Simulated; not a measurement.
One change: `C=C(N)OC` becomes `C=C(Cl)OC`.

PBE0-D4/def2-TZVP geometries, multiplicity 1. Each molecule was computed in one conformer, which needn't be the lowest.

| property | `C=C(N)OC` |
| --- | --- |
| HOMO–LUMO gap (ωB97M-V/def2-TZVPP) / eV | 10.71 |
| size of the dipole moment (B3LYP/def2-TZVPP) / D | 1.07 |
| HOMO–LUMO gap (PBE/def2-TZVPP) / eV | 4.99 |
| LUMO energy (PBE0/def2-TZVPP) / eV | 1.20 |
| HOMO energy (PBE/def2-TZVPP) / eV | -4.66 |
| size of the dipole moment (PBE/def2-TZVPP) / D | 1.08 |

Problem. What does the change do to each property? (An estimate is asked.)

Solution. Computed: 
| property | `C=C(Cl)OC` | shift |
| --- | --- | --- |
| HOMO–LUMO gap (ωB97M-V/def2-TZVPP) / eV | 11.55 | 0.84 |
| size of the dipole moment (B3LYP/def2-TZVPP) / D | 1.41 | 0.34 |
| HOMO–LUMO gap (PBE/def2-TZVPP) / eV | 5.02 | 0.03 |
| LUMO energy (PBE0/def2-TZVPP) / eV | 0.16 | -1.04 |
| HOMO energy (PBE/def2-TZVPP) / eV | -5.86 | -1.20 |
| size of the dipole moment (PBE/def2-TZVPP) / D | 1.42 | 0.34 |

With PBE0 the HOMO falls by 1.22 eV and the LUMO falls by 1.04 eV, so the gap widens by about 0.18 eV. PBE moves the HOMO by -1.20 eV and ωB97M-V by -1.19 eV. Dipoles are sizes alone; their direction can turn.

B3LYP here is the variant with VWN-RPA as its local correlation; programs differ in this.

Positive LUMOs are unbound, so they and the gaps depend on the basis.

Wall-clock times of runs on species here (10 to 12 atoms): PBE0-D4/def2-TZVPP single point (2 runs), 2.1 to 4 s each; wB97M-V/def2-TZVPP single point (2 runs), 8.5 to 15 s each; B97M-V/def2-TZVPP single point, 13 s; PBE0-D4/def2-TZVP relaxation (2 runs), 26 to 45 s each; PBE0-D4/def2-TZVP vibrational analysis, 3.6 min. They ran on 4 threads of Arm Neoverse N1 or Arm Neoverse V2. The hosts were shared, so the times are rough. The program was a development build.
